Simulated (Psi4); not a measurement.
# C2HCl2F (SMILES FC=C(Cl)Cl): wB97M-V/6-31G(d) (spherical functions), part 2 of 2

Psi4 1.11. The steps go on from the part before.

## (3) The triplet

job.json reads:

```json
{
  "schema_name": "qcschema_input",
  "schema_version": 1,
  "molecule": {
    "schema_name": "qcschema_molecule",
    "schema_version": 2,
    "symbols": ["F", "C", "C", "Cl", "Cl", "H"],
    "geometry": [0.6989341, -2.74679251, 1.92103889, 0.63337951, -0.34716159, 1.20768617, -0.47146777, 0.36658797, -0.92589021, -1.89482839, -1.71430285, -2.92733695, -0.50948906, 3.48709272, -1.77037102, 1.5435094, 0.95459515, 2.49485422],
    "molecular_charge": 0,
    "molecular_multiplicity": 3,
    "fix_symmetry": "c1",
    "fix_com": true,
    "fix_orientation": true
  },
  "driver": "energy",
  "model": {
    "method": "wb97m-v",
    "basis": "6-31G*"
  },
  "keywords": {
    "reference": "uks",
    "puream": true,
    "e_convergence": 1e-09,
    "d_convergence": 1e-08,
    "scf_type": "pk",
    "dft_radial_points": 99,
    "dft_spherical_points": 590,
    "maxiter": 100
  }
}
```

Run with:

```bash
$ psi4 --qcschema job.json -n 1 --memory 2200MB
```

stdout:

```text
Psi4 1.11 release

   => Loading Basis Set <=

    Name: 6-31G*
    Role: ORBITAL
    Keyword: BASIS

         ---------------------------------------------------------
                                   SCF
                              UKS Reference
                        1 Threads,   2098 MiB Core
         ---------------------------------------------------------

  ==> Geometry <==

    Molecular point group: c1
    Full point group: C1

    Geometry (in Bohr), charge = 0, multiplicity = 3:

       Center              X                  Y                   Z               Mass
    ------------   -----------------  -----------------  -----------------  -----------------
         F            0.698934100000    -2.746792510000     1.921038890000    18.998403162730
         C            0.633379510000    -0.347161590000     1.207686170000    12.000000000000
         C           -0.471467770000     0.366587970000    -0.925890210000    12.000000000000
         CL          -1.894828390000    -1.714302850000    -2.927336950000    34.968852682000
         CL          -0.509489060000     3.487092720000    -1.770371020000    34.968852682000
         H            1.543509400000     0.954595150000     2.494854220000     1.007825032230

  Running in c1 symmetry.

  Rotational constants: A =      0.11005  B =      0.07568  C =      0.04484 [cm^-1]
  Rotational constants: A =   3299.16065  B =   2268.70499  C =   1344.28930 [MHz]
  Nuclear repulsion =  265.257491659886568

  Charge       = 0
  Multiplicity = 3
  Electrons    = 56
  Nalpha       = 29
  Nbeta        = 27

  ==> Algorithm <==

  SCF Algorithm Type is PK.
  DIIS enabled.
  MOM disabled.
  Fractional occupation disabled.
  Guess Type is SAD.
  Energy threshold   = 1.00e-09
  Density threshold  = 1.00e-08
  Integral threshold = 1.00e-12

  ==> Primary Basis <==

  Basis Set: 6-31G*
    Blend: 6-31G*
    Number of shells: 36
    Number of basis functions: 80
    Number of Cartesian functions: 85
    Spherical Harmonics?: true
    Max angular momentum: 2

  ==> DFT Potential <==

   => LibXC <=

    Version 7.1.2

   => Composite Functional: WB97M-V <=

    wB97M-V Hyb-GGA Exchange-Correlation Functional

    Deriv               =              1
    GGA                 =           TRUE
    Meta                =           TRUE

    Exchange Hybrid     =           TRUE
    MP2 Hybrid          =          FALSE

   => Exchange-Correlation Functionals <=

    1.0000   wB97M-V exchange-correlation functional

   => Exact (HF) Exchange <=

    0.8500            HF,LR [omega = 0.3000]
    0.1500               HF

   => LibXC Density Thresholds  <==

    XC_HYB_MGGA_XC_WB97M_V:  1.00E-13

   => VV10 Non-Local Parameters <=

    VV10 B              =     6.0000E+00
    VV10 C              =     1.0000E-02

   => Molecular Quadrature <=

    Radial Scheme          =       TREUTLER
    Pruning Scheme         =           NONE
    Nuclear Scheme         =       TREUTLER

    Blocking Scheme        =         OCTREE
    BS radius alpha        =              1
    Pruning alpha          =              1
    Radial Points          =             99
    Spherical Points       =            590
    Total Points           =         324554
    Total Blocks           =           2446
    Max Points             =            256
    Max Functions          =             77
    Weights Tolerance      =       1.00E-15

  ==> Integral Setup <==

  Using in-core PK algorithm.
   Calculation information:
      Number of atoms:                   6
      Number of AO shells:              36
      Number of primitives:            103
      Number of atomic orbitals:        85
      Number of basis functions:        80

      Integral cutoff                 1.00e-12
      Number of threads:                 1

  Performing in-core PK
  Using 15751260 doubles for integral storage.
  We computed 191684 shell quartets total.
  Whereas there are 222111 unique shell quartets.

  Computing range-separated integrals for PK
  We computed 191684 wK shell quartets total.
  Whereas there are 222111 wK unique shell quartets.

  ==> DiskJK: Disk-Based J/K Matrices <==

    J tasked:                  Yes
    K tasked:                  Yes
    wK tasked:                 Yes
    Omega:               3.000E-01
    Memory [MiB]:              312
    Schwarz Cutoff:          1E-12

  Cached 50.0% of DFT collocation blocks in 0.745 [GiB].

  Minimum eigenvalue in the overlap matrix is 4.4424039442E-03.
  Reciprocal condition number of the overlap matrix is 1.0111639212E-03.
    Using symmetric orthogonalization.

  ==> Pre-Iterations <==

  SCF Guess: Superposition of Atomic Densities via on-the-fly atomic UHF (no occupation information).

   -------------------------
    Irrep   Nso     Nmo
   -------------------------
     A         80      80
   -------------------------
    Total      80      80
   -------------------------

  ==> Iterations <==

                        Total Energy        Delta E     RMS |[F,P]|

   @UKS iter SAD: -1096.70446418271990   -1.09670e+03   0.00000e+00
   @UKS iter   1: -1096.67502900154545    2.94352e-02   3.09953e-03 DIIS/ADIIS
   @UKS iter   2: -1096.70739000917047   -3.23610e-02   1.51900e-03 DIIS/ADIIS
   @UKS iter   3: -1096.71419905865673   -6.80905e-03   4.13436e-04 DIIS/ADIIS
   @UKS iter   4: -1096.71529686447934   -1.09781e-03   2.17853e-04 DIIS/ADIIS
   @UKS iter   5: -1096.71568056965975   -3.83705e-04   7.71198e-05 DIIS
   @UKS iter   6: -1096.71577251371104   -9.19441e-05   3.42784e-05 DIIS
   @UKS iter   7: -1096.71578937440063   -1.68607e-05   1.76786e-05 DIIS
   @UKS iter   8: -1096.71579038702612   -1.01263e-06   3.62714e-06 DIIS
   @UKS iter   9: -1096.71579050885339   -1.21827e-07   1.19485e-06 DIIS
   @UKS iter  10: -1096.71579052177935   -1.29260e-08   4.52792e-07 DIIS
   @UKS iter  11: -1096.71579052414518   -2.36582e-09   1.64154e-07 DIIS
   @UKS iter  12: -1096.71579052440893   -2.63753e-10   5.51306e-08 DIIS
   @UKS iter  13: -1096.71579052444031   -3.13776e-11   1.36537e-08 DIIS
   @UKS iter  14: -1096.71579052444235   -2.04636e-12   4.94455e-09 DIIS
  Energy and wave function converged.

  ==> Post-Iterations <==

   Electrons on quadrature grid:
      Nalpha   =   29.0000000221 ; deviation = 2.210e-08
      Nbeta    =   27.0000000131 ; deviation = 1.314e-08
      Ntotal   =   56.0000000352 ; deviation = 3.524e-08

   @Spin Contamination Metric:   6.023888894E-03
   @S^2 Expected:                2.000000000E+00
   @S^2 Observed:                2.006023889E+00
   @S   Expected:                1.000000000E+00
   @S   Observed:                1.000000000E+00

    Orbital Energies [Eh]
    ---------------------

    Alpha Occupied:

       1A   -101.906925     2A   -101.902674     3A    -24.950276
       4A    -10.464800     5A    -10.437817     6A     -9.684866
       7A     -9.680653     8A     -7.389758     9A     -7.385596
      10A     -7.382860    11A     -7.380559    12A     -7.378704
      13A     -7.376261    14A     -1.381667    15A     -1.070964
      16A     -0.982064    17A     -0.896417    18A     -0.721976
      19A     -0.660013    20A     -0.635674    21A     -0.614883
      22A     -0.558053    23A     -0.539021    24A     -0.504678
      25A     -0.458385    26A     -0.452662    27A     -0.428188
      28A     -0.388371    29A     -0.194507

    Alpha Virtual:

      30A      0.090460    31A      0.111035    32A      0.220627
      33A      0.278892    34A      0.371474    35A      0.391944
      36A      0.469464    37A      0.490742    38A      0.500223
      39A      0.526773    40A      0.540623    41A      0.553809
      42A      0.583877    43A      0.593875    44A      0.607578
      45A      0.670498    46A      0.678304    47A      0.779364
      48A      0.850585    49A      0.877701    50A      0.913753
      51A      0.933674    52A      0.941403    53A      0.945268
      54A      0.949940    55A      1.019572    56A      1.045892
      57A      1.132920    58A      1.152065    59A      1.193752
      60A      1.214861    61A      1.325362    62A      1.330967
      63A      1.420696    64A      1.479517    65A      1.504452
      66A      1.562283    67A      1.850772    68A      1.860745
      69A      1.917647    70A      1.929055    71A      2.013789
      72A      2.088690    73A      2.112792    74A      2.260037
      75A      2.322197    76A      2.390220    77A      2.603809
      78A      2.726730    79A      2.939424    80A      3.173654

    Beta Occupied:

       1A   -101.906183     2A   -101.901890     3A    -24.945331
       4A    -10.450803     5A    -10.423437     6A     -9.684159
       7A     -9.679907     8A     -7.390058     9A     -7.385846
      10A     -7.380092    11A     -7.379544    12A     -7.375761
      13A     -7.375276    14A     -1.369641    15A     -1.054080
      16A     -0.975664    17A     -0.863045    18A     -0.700812
      19A     -0.646680    20A     -0.620291    21A     -0.566779
      22A     -0.548950    23A     -0.495610    24A     -0.494620
      25A     -0.454388    26A     -0.430126    27A     -0.425979

    Beta Virtual:

      28A     -0.073192    29A      0.110608    30A      0.128317
      31A      0.146659    32A      0.240517    33A      0.290029
      34A      0.382698    35A      0.400847    36A      0.473246
      37A      0.499522    38A      0.506148    39A      0.533254
      40A      0.551448    41A      0.557615    42A      0.585933
      43A      0.605803    44A      0.649014    45A      0.704898
      46A      0.729562    47A      0.789248    48A      0.867758
      49A      0.900876    50A      0.937575    51A      0.947614
      52A      0.948705    53A      0.952793    54A      0.971040
      55A      1.024971    56A      1.066144    57A      1.148916
      58A      1.176152    59A      1.207573    60A      1.226652
      61A      1.336611    62A      1.353840    63A      1.426588
      64A      1.508668    65A      1.539010    66A      1.613489
      67A      1.889576    68A      1.902098    69A      1.932685
      70A      1.946489    71A      2.051751    72A      2.121635
      73A      2.138268    74A      2.299768    75A      2.386948
      76A      2.439970    77A      2.657117    78A      2.784396
      79A      2.976453    80A      3.191159

    Final Occupation by Irrep:
              A
    DOCC [    27 ]
    SOCC [     2 ]
    NA   [    29 ]
    NB   [    27 ]

  @UKS Final Energy: -1096.71579052444235

   => Energetics <=

    Nuclear Repulsion Energy =            265.2574916598865684
    One-Electron Energy =               -2040.0817668434069674
    Two-Electron Energy =                 737.2458433307464247
    DFT Exchange-Correlation Energy =     -59.3654205184929467
    Empirical Dispersion Energy =           0.0000000000000000
    VV10 Nonlocal Energy =                  0.2280618468245733
    Total Energy =                      -1096.7157905244423546

  UHF NO Occupations:
  HONO-2 :   27  A 1.9990557
  HONO-1 :   28  A 1.0000000
  HONO-0 :   29  A 1.0000000
  LUNO+0 :   30  A 0.0009443
  LUNO+1 :   31  A 0.0005909
  LUNO+2 :   32  A 0.0004668
  LUNO+3 :   33  A 0.0004537

Computation Completed

Properties will be evaluated at   0.000000,   0.000000,   0.000000 [a0]

Properties computed using the SCF density matrix

 Multipole Moments:

 ------------------------------------------------------------------------------------
     Multipole            Electronic (a.u.)      Nuclear  (a.u.)        Total (a.u.)
 ------------------------------------------------------------------------------------

 L = 1.  Multiply by 2.5417464519 to convert [e a0] to [Debye]
 Dipole X            :         32.1866486          -32.0680099            0.1186387
 Dipole Y            :         -6.2047749            6.4874486            0.2826737
 Dipole Z            :         58.5256834          -58.3860555            0.1396279
 Magnitude           :                                                    0.3368613

 ------------------------------------------------------------------------------------

	total time  =         84 seconds =       1.40 minutes

    Psi4 run time: 0:01:24.04
```

The result, in JSON:

```text
{
 "driver": "energy",
 "model": {
  "method": "wb97m-v",
  "basis": "6-31G*"
 },
 "success": true,
 "return_result": -1096.7157905244424,
 "properties": {
  "calcinfo_nbasis": 80,
  "calcinfo_nmo": 80,
  "calcinfo_nalpha": 29,
  "calcinfo_nbeta": 27,
  "calcinfo_natom": 6,
  "nuclear_repulsion_energy": 265.25749165988657,
  "return_energy": -1096.7157905244424,
  "scf_one_electron_energy": -2040.081766843407,
  "scf_two_electron_energy": 737.2458433307464,
  "scf_vv10_energy": 0.22806184682457326,
  "scf_xc_energy": -59.36542051849295,
  "scf_dipole_moment": [0.11863873009293258, 0.2826737270201187, 0.139627946281216],
  "scf_total_energy": -1096.7157905244424,
  "scf_iterations": 14
 }
}
```

Wall time 85 s (1 thread of Intel Xeon Platinum 8488C (Sapphire Rapids), shared host); peak memory 1.1 GiB.

## (4) Results

The summary covers parts 1 to 2.

At wB97M-V/6-31G* (spherical functions):

```
                                        quantity           value
                           singlet: total energy  -1096.87309 Eh
                          singlet: dipole moment          1.30 D
                            singlet: HOMO energy        -9.40 eV
                            singlet: LUMO energy         2.22 eV
                          singlet: HOMO–LUMO gap        11.62 eV
                           triplet: total energy  -1096.71579 Eh
                          triplet: dipole moment          0.86 D
     triplet: HOMO energy (highest over α and β)        -5.29 eV
      triplet: LUMO energy (lowest over α and β)        -1.99 eV
                                   triplet: ⟨S²⟩           2.006
vertical energy of the triplet above the singlet        4.280 eV
```

What this shows: At this shape the triplet lies 4.28 eV (99 kcal/mol) above the singlet.
